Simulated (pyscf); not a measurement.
H₂N–InH₂ + H₂ → NH₃ + InH₃, a four-centre exchange (singlet surface; In–N, H–H broken, H–N, H–In formed). Single points on ωB97X-D3(BJ)/def2-SVP structures (PySCF, gas phase). Energies in eV from the separated reactants.

Small-basis levels: PySCF, no dispersion term, spherical d functions. 

```tsv
level	barrier	reaction energy
HF/6-31G*+LANL2DZ	(withheld)	-0.02
MP2/6-31G*+LANL2DZ	1.22	+0.46
BP86/6-31G*+LANL2DZ	0.78	+0.35
B3LYP/LANL2DZ	0.95	+0.64
B3LYP/6-311+G**+LANL2DZ	(withheld)	+0.21
PBE/def2-SVP	0.52	+0.01
B3LYP/def2-SVP	0.72	-0.05
ωB97M-D3(BJ)/def2-TZVP	(withheld)	-0.04
```

**Question.** Fill in the missing entries.

**Answer.** 
- HF/6-31G*+LANL2DZ, barrier: 1.33
- B3LYP/6-311+G**+LANL2DZ, barrier: 0.89
- ωB97M-D3(BJ)/def2-TZVP, barrier: 0.83

Against the last row the barrier runs from -0.31 (PBE/def2-SVP) to +0.50 eV (HF/6-31G*+LANL2DZ). ωB97M-D3(BJ)/def2-TZVP has limits of its own. On the product side the descent ends in an adduct with a In–N contact, 0.94 eV under the separated species and 1.70 eV under the saddle at ωB97X-D3(BJ)/def2-TZVP. What is counted as broken (In–N) persists as a longer contact in the product adduct; parting that adduct is a step of its own. At the saddle there is also a short H–In contact that neither side keeps. This is the saddle that the search found; another between the same sides may lie lower. In the def2 sets elements past Kr carry core potentials, without spin-orbit coupling.
